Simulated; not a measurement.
Two isomers of C5H8O: A = `C=CC1(C)CO1`, B = `O=C1CCCC1`.

Program: an electronic-structure code. Geometries: PBE0-D4/def2-TZVP. ΔE: electronic, gas phase. CBS: MP2 limit from def2 TZ/QZ plus the TZ coupled-cluster correction, frozen cores. DFT in def2-TZVPP. B3LYP here is the variant with VWN-RPA as its local correlation; programs differ in this. One conformer a species, not always the lowest.

A:

Z-matrix (Å, degrees):
```
C
C 1 1.486
C 1 1.460 2 120.1
C 1 1.503 2 115.4 3 -157.3
O 1 1.430 2 114.4 3 66.8
C 2 1.324 1 124.9 3 41.7
H 2 1.088 1 115.1 3 -139.7
H 3 1.088 1 119.2 2 -154.3
H 3 1.087 1 119.8 2 -1.4
H 4 1.091 1 110.4 2 -176.2
H 4 1.093 1 110.3 2 -56.5
H 4 1.092 1 110.6 2 62.9
H 6 1.084 2 121.5 1 179.1
H 6 1.085 2 121.5 1 -0.7
```

B:

Z-matrix (Å, degrees):
```
C
C 1 1.520
C 1 1.524 2 104.9
H 1 1.097 2 106.7 3 117.9
H 1 1.091 2 110.9 3 -125.8
C 2 1.520 1 108.3 3 -11.8
O 2 1.201 1 125.9 3 168.2
C 3 1.533 1 103.8 2 30.8
H 3 1.095 1 109.9 2 -86.3
H 3 1.091 1 113.4 2 153.6
H 6 1.097 2 106.7 1 105.9
H 6 1.090 2 111.0 1 -137.8
H 8 1.095 3 109.6 1 78.9
H 8 1.091 3 112.8 1 -161.6
```

Task: Which is lower in electronic energy at CCSD(T)/CBS, and by how much? (Best estimate.)

Result: Computed: B, by 177.1 kJ/mol.

Task: Give E(B) − E(A) in kJ/mol with r2SCAN-D4, HF/def2-TZVPP, ωB97M-V, CCSD/def2-TZVPP, B3LYP, MP2/def2-TZVPP, CCSD(T)/def2-TZVPP. (Estimate.)

Result: the program gave: r2SCAN-D4 -181.1, HF/def2-TZVPP -189.2, ωB97M-V -182.5, CCSD/def2-TZVPP -181.5, B3LYP -174.6, MP2/def2-TZVPP -181.8, CCSD(T)/def2-TZVPP -178.7. None reverses the order clearly.

Largest T1 diagnostic: 0.013.

From PBE to PBE0 (25 % exact exchange), in def2-TZVPP and without D4, E(B) − E(A) moves by −10.2 kJ/mol. In def2-TZVPP, CCSD(T) changes the Hartree–Fock value by +10.5 kJ/mol (the triples alone add +2.8 kJ/mol) and MP2 changes it by +7.4 kJ/mol.

Wall-clock times of runs on species here (14 atoms): PBE0-D4/def2-TZVPP single point (2 runs), 3 to 3.8 s each; r2SCAN-D4/def2-TZVPP single point (2 runs), 4.1 to 6.5 s each; B97M-V/def2-TZVPP single point, 12 s; PBE0-D4/def2-TZVP relaxation (2 runs), 25 to 37 s each; PBE0-D4/def2-TZVP vibrational analysis, 4.4 min; CCSD(T)/def2-TZVPP single point (2 runs), 7.9 to 18 min each. They ran on 4 threads of Arm Neoverse V1 or Intel Xeon Platinum 8375C. The hosts were shared, and the program was a development build.
